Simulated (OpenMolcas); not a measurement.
# A workflow on Si2H5O (SMILES [SiH2]O[SiH3]), part 3 of 4

OpenMolcas 26.06.

### 5 The energy along one coordinate at SC-NEVPT2(3,3)/ANO-RCC-VDZP (DKH2, RICD fitting, pt2 variant SC-NEVPT2) (run 4)

Input file step4.inp:

```
* H5OSi2 NEVPT2
>>> COPY $CurrDir/step2.RasOrb $Project.RasOrb
>>> ForEach K in (1, 2, 3, 4, 5, 6, 7, 8, 9)

&GATEWAY
 Coord=$CurrDir/point$K.xyz
 Basis=ANO-RCC-VDZP
 Group=NoSym
 RICD

&SEWARD

&RASSCF
 FileOrb=$Project.RasOrb
 Spin=2
 Nactel=3 0 0
 Inactive=19
 Ras2=3
 OrbListing=Nothing
 OrbAppear=Compact

&CASPT2
 SC-NEVPT2
 Frozen=11
>>> EndDo
```

Command:

```console
export MOLCAS_MEM=1860
pymolcas step4.inp > step4.log
```

Output:

```text
--- Start Module: gateway ---

                                              &GATEWAY

                       available to each process: 1.9 GB of memory, 1 thread

++    Symmetry information:
      ---------------------

                    Character Table for C1

                             E
                    a        1  x, y, xy, Rz, z, xz, Ry, yz, Rx, I
--

++    Basis set information:
      ----------------------

      Basis set label: SI.ANO-RCC...4S3P1D.

      Electronic valence basis set:
      ------------------
      Associated Effective Charge  14.000000 au
      Associated Actual Charge     14.000000 au
      Nuclear Model: Point charge

      Shell  nPrim  nBasis  Cartesian Spherical Contaminant
         s      17       4        X
         p      12       3        X
         d       5       1                 X

      Basis set label: O.ANO-RCC...3S2P1D.

      Electronic valence basis set:
      ------------------
      Associated Effective Charge   8.000000 au
      Associated Actual Charge      8.000000 au
      Nuclear Model: Point charge

      Shell  nPrim  nBasis  Cartesian Spherical Contaminant
         s      14       3        X
         p       9       2        X
         d       4       1                 X

      Basis set label: SI.ANO-RCC...4S3P1D.

      Electronic valence basis set:
      ------------------
      Associated Effective Charge  14.000000 au
      Associated Actual Charge     14.000000 au
      Nuclear Model: Point charge

      Shell  nPrim  nBasis  Cartesian Spherical Contaminant
         s      17       4        X
         p      12       3        X
         d       5       1                 X

      Basis set label: H.ANO-RCC...2S1P.

      Electronic valence basis set:
      ------------------
      Associated Effective Charge   1.000000 au
      Associated Actual Charge      1.000000 au
      Nuclear Model: Point charge

      Shell  nPrim  nBasis  Cartesian Spherical Contaminant
         s       8       2        X
         p       4       1        X
--

++    Molecular structure info:
      -------------------------

                    ************************************************
                    **** Cartesian Coordinates / bohr, angstrom ****
                    ************************************************

     Center  Label                x              y              z                     x              y              z
        1      SI1             -2.245425       1.533840      -1.524911             -1.188228       0.811673      -0.806948
        2      O2              -0.665751      -0.527612      -0.523265             -0.352300      -0.279200      -0.276900
        3      SI3              1.445640      -1.366272       1.579622              0.765000      -0.723000       0.835900
[... 4 lines of this table left out ...]
        8      H8               3.541536       0.502667       1.643684              1.874100       0.266000       0.869800

                    ***************************************
                    *    InterNuclear Distances / bohr    *
                    ***************************************

               1 SI1           2 O2            3 SI3           4 H4            5 H5            6 H6
    1 SI1      0.000000
    2 O2       2.783567        0.000000
    3 SI3      5.627854        3.095716        0.000000
    4 H4       2.814982        4.525769        7.611668        0.000000
    5 H5       2.823353        4.591019        6.643446        4.630242        0.000000
    6 H6       7.548096        4.776314        2.801208        8.808818        8.779524        0.000000
    7 H7       6.886134        4.836119        2.807058        9.100266        8.168938        4.586470
    8 H8       6.677741        4.843387        2.808881        8.913041        6.474376        4.589265

               7 H7            8 H8
    7 H7       0.000000
    8 H8       4.576975        0.000000

                    *******************************************
                    *    InterNuclear Distances / angstrom    *
                    *******************************************

               1 SI1           2 O2            3 SI3           4 H4            5 H5            6 H6
    1 SI1      0.000000
    2 O2       1.473000        0.000000
    3 SI3      2.978132        1.638182        0.000000
    4 H4       1.489624        2.394934        4.027921        0.000000
    5 H5       1.494054        2.429463        3.515560        2.450218        0.000000
    6 H6       3.994281        2.527516        1.482335        4.661426        4.645924        0.000000
    7 H7       3.643985        2.559164        1.485431        4.815654        4.322816        2.427055
    8 H8       3.533708        2.563010        1.486396        4.716578        3.426092        2.428535

               7 H7            8 H8
    7 H7       0.000000
    8 H8       2.422031        0.000000

                    **************************************
                    *    Valence Bond Angles / degree    *
                    **************************************
                          Atom centers                 Phi
                      2 O2       1 SI1      4 H4       107.88
                      2 O2       1 SI1      5 H5       109.93
                      4 H4       1 SI1      5 H5       110.41
                      6 H6       3 SI3      7 H7       109.73
                      6 H6       3 SI3      8 H8       109.78
                      7 H7       3 SI3      8 H8       109.17
--

            Nuclear Potential Energy            156.16225803 au

--- Stop Module: gateway /rc=_RC_ALL_IS_WELL_ ---

--- Start Module: seward ---

[... 125 lines left out ...]
                                         RASSCF iterations: Energy and convergence statistics
[... 22 lines left out ...]
      conf/sym  111     Coeff  Weight
[... 24 lines left out ...]
      Final state energy(ies):
[... 103 lines left out ...]
      Spin density orbitals for root   1 are written to the SPDORB.1 file
[... 93 lines left out ...]
      Reference energy:        -656.9681761964
[... 16 lines left out ...]
      Total energy:            -657.3216404326
[... 296 lines left out ...]
      Convergence after 28 iterations
[... 16 lines left out ...]
      Natural orbitals and occupation numbers for root  1
[... 23 lines left out ...]
::    RASSCF root number  1 Total energy:   -656.99513480
[... 112 lines left out ...]
 ###    WARNING: User changed nr of frozen orbitals.                         ###
[... 84 lines left out ...]
      Total energy:            -657.3535392932
[... 15 lines left out ...]
      Reference weight:           0.88901
[... 303 lines left out ...]
      Note: transformation to natural orbitals
[... 12 lines left out ...]
      *                                                    Final results                                                     *
[... 20 lines left out ...]
      Von Neumann Entropy (Root   1) =  0.57273
[... 157 lines left out ...]
      Imaginary shift                            0.00
[... 40 lines left out ...]
      Reference weight:           0.88450
[... 27 lines left out ...]
::    SC-NEVPT2 Root  1     Total energy:   -657.34767364
[... 291 lines left out ...]
      printout of CI-coefficients larger than  0.05 for root  1
[... 12 lines left out ...]
++    Final optimization conditions:
[... 46 lines left out ...]
      Dipole Moment (debye):
[... 146 lines left out ...]
 Compute H0 matrices for state    1
[... 29 lines left out ...]
  FINAL SC-NEVPT2 RESULT:
[... 223 lines left out ...]
      Nuclear repulsion energy =  130.31668694
[... 89 lines left out ...]
      energy=    -656.897475
[... 16 lines left out ...]
      RASSCF energy for state  1                   -656.89747497
[... 112 lines left out ...]
      Natural orbitals for root   1 are written to the RASORB.1 file
[... 92 lines left out ...]
  FINAL PC-NEVPT2 RESULT:
[... 15 lines left out ...]
      Reference energy:        -656.8974749708
[... 289 lines left out ...]
                                         RASSCF iterations: Energy and convergence statistics
[... 22 lines left out ...]
      conf/sym  111     Coeff  Weight
[... 28 lines left out ...]
      Final state energy(ies):
[... 104 lines left out ...]
      Spin density orbitals for root   1 are written to the SPDORB.1 file
[... 93 lines left out ...]
      Reference energy:        -656.8493393696
[... 16 lines left out ...]
      Total energy:            -657.2008281032
[... 296 lines left out ...]
      Convergence after 33 iterations
[... 16 lines left out ...]
      Natural orbitals and occupation numbers for root  1
[... 23 lines left out ...]
::    RASSCF root number  1 Total energy:   -656.85209310
[... 114 lines left out ...]
 ###    WARNING: User changed nr of frozen orbitals.                         ###
[... 84 lines left out ...]
      Total energy:            -657.1761927123
[... 15 lines left out ...]
      Reference weight:           0.89302
[... 302 lines left out ...]
      Note: transformation to natural orbitals
[... 12 lines left out ...]
      *                                                    Final results                                                     *
[... 20 lines left out ...]
      Von Neumann Entropy (Root   1) =  0.80432
[... 158 lines left out ...]
      Imaginary shift                            0.00
[... 40 lines left out ...]
      Reference weight:           0.89344
[... 27 lines left out ...]
::    SC-NEVPT2 Root  1     Total energy:   -657.17501538
[... 291 lines left out ...]
      printout of CI-coefficients larger than  0.05 for root  1
[... 12 lines left out ...]
++    Final optimization conditions:
[... 46 lines left out ...]
      Dipole Moment (debye):
[... 17 lines left out ...]
      Mulliken spin population per centre
      ---------------------------

                SI1     O2      SI3     H4      H5      H6      H7      H8
      Total   -0.0001  0.9557  0.0313 -0.0000 -0.0000  0.0088  0.0031  0.0012

      Total electronic spin=    1.000000
--

      LoProp population analysis for root number:  1
      -----------------------------------------------

++    LoProp analysis:
      ----------------

++    Static properties:
      ------------------

      LoProp Charges per center

                   SI1      O2       SI3      H4       H5       H6       H7       H8
      Nuclear     14.0000   8.0000  14.0000   1.0000   1.0000   1.0000   1.0000   1.0000
      Electronic -13.7459  -8.4674 -13.1215  -1.1263  -1.1277  -1.1233  -1.1400  -1.1479

      Total        0.2541  -0.4674   0.8785  -0.1263  -0.1277  -0.1233  -0.1400  -0.1479
--

      Natural Bond Order analysis for root number:  1

++    Natural Bond Order analysis
      ---------------------------
      Based on LoProp computed density
      -------------------------------------------------------------------------------------
      Atom A       Atom B       Bond Order | Atom A       Atom B       Bond Order
        SI1          H5             0.788  |   SI3          H7             0.777
      -------------------------------------------------------------------------------------
      NBO located      3.128 electrons involved in    2 bonds.
      NBO located      0.997 non-bonded electrons on atom SI1
      NBO located      1.000 non-bonded electrons on atom SI1
      NBO located      0.999 non-bonded electrons on atom SI1
      NBO located      0.999 non-bonded electrons on atom SI1
      NBO located      0.999 non-bonded electrons on atom O2
      NBO located      0.965 non-bonded electrons on atom SI3
      NBO located      0.998 non-bonded electrons on atom SI3
      NBO located      1.000 non-bonded electrons on atom SI3
      NBO located      1.000 non-bonded electrons on atom SI3
      NBO located      1.000 non-bonded electrons on atom SI3
      The remaining    9.618 electrons are to be considered as diffuse
--

--

      Average orbitals are written to the RASORB file
      Natural orbitals for root   1 are written to the RASORB.1 file
      Spin density orbitals for root   1 are written to the SPDORB.1 file

--- Stop Module: rasscf /rc=_RC_ALL_IS_WELL_ ---
--- Module rasscf spent 2 seconds ---

--- Start Module: caspt2 ---

                                              &CASPT2

                       available to each process: 1.9 GB of memory, 1 thread

 ###############################################################################
 ###    WARNING: User changed nr of frozen orbitals.                         ###
 ###############################################################################

++    Wave function specifications:
      -----------------------------

      Number of closed shell electrons          16
      Number of electrons in active shells       3
      Max number of holes in RAS1 space          0
      Max number of electrons in RAS3 space      0
      Number of inactive orbitals                8
      Number of active orbitals                  3
      Number of secondary orbitals              53
      Spin quantum number                      0.5
      State symmetry                             1
      Number of CSFs                             8
      Number of CASSCF root(s) available         1
      NEVPT2 state passed to geometry opt.       1
      A file JOBMIX will be created
      This is a CASSCF or RASSCF reference function
--

++    Orbital specifications:
      -----------------------

      Symmetry species                           1
                                                 a
      Frozen orbitals                           11
      Inactive orbitals                          8
      Active orbitals                            3
      Secondary orbitals                        53
      Deleted orbitals                           0
      Number of basis functions                 75
--

++    NEVPT2 specifications:
      ----------------------

      Type of calculation                        SS-NEVPT2
      Internal contraction for energies          partially and strongly contracted
                                                 (PC-NEVPT2 and SC-NEVPT2)
      Denominator threshold for SC-NEVPT2        1.00E-09
      Fock operator                              state-specific
      0th-order Hamiltonian                      DYALL
      IPEA shift                                 0.00
      Real shift                                 0.00
      Imaginary shift                            0.00
      The input orbitals will be transformed to quasi-canonical
--

--------------------------------------------------------------------------------
 Estimated memory requirements:
  POLY3 :                   250248
  RHS:                      369416
  SIGMA :                   387376
  PRPCTL:                        0
 Available workspace:    232486968

++ NEVPT2 computation for group   1

********************************************************************************
 Multi-State initialization phase begins for group   1
--------------------------------------------------------------------------------
********************************************************************************
 Compute H0 matrices for state    1
--------------------------------------------------------------------------------
--------------------------------------------------------------------------------
 H0 matrices have been computed.

********************************************************************************
  NEVPT2 EQUATION SOLUTION
--------------------------------------------------------------------------------

  Total nr of NEVPT2 parameters:
   Before reduction:      189991
   After  reduction:      182796

 Variance of |WF0>:       1.0473811794
-----------------------------------------------------------------------------------------------------------------------------

  FINAL PC-NEVPT2 RESULT:

      Reference energy:        -656.8532962388
      E2 (Non-variational):      -0.3205003662
      E2 (Variational):          -0.3205003662
      Total energy:            -657.1737966050
      Residual norm:              0.0000000000
      Reference weight:           0.89354

      Contributions to the PC-NEVPT2 correlation energy
      Active & Virtual Only:         -0.0072339798
      One Inactive Excited:          -0.0655064205
      Two Inactive Excited:          -0.2477599659

  FINAL SC-NEVPT2 RESULT:

      Reference energy:        -656.8532962388
      E2 (Non-variational):      -0.3204773785
      E2 (Variational):          -0.3204773785
      Total energy:            -657.1737736172
      Residual norm:              0.0000000000
      Reference weight:           0.89359

      Contributions to the SC-NEVPT2 correlation energy
      Active & Virtual only:         -0.0072339649
      One Inactive Excited:          -0.0654836034
      Two Inactive Excited:          -0.2477598102

   (Skip denominator check etc. with SC-NEVPT2 wavefunction)

   (Skipping property calculation,
    use PROP keyword to activate)
--

  Total SC-NEVPT2 energies:
::    SC-NEVPT2 Root  1     Total energy:   -657.17377362

  A NEW JOBIPH FILE NAMED 'JOBMIX' IS PREPARED.
********************************************************************************
--- Stop Module: caspt2 /rc=_RC_ALL_IS_WELL_ ---

>>> END FOREACH

.##################.
.# Happy landing! #.
.##################.

    Timing: Wall=46.76 User=41.45 System=5.11
```

It took 47 s on 1 thread of Intel Xeon 6975P-C (Granite Rapids), shared host; peak memory 0.083 GiB.

The scan, from its lowest point:

```csv
O2–Si1 (Å),energy (kJ/mol)
1.473,81.7
1.637,0.0
1.801,13.3
2.046,101.2
2.373,238.6
2.783,398.9
3.274,463.7
3.928,466.6
4.910,469.9
```

[end of part 3 of 4]
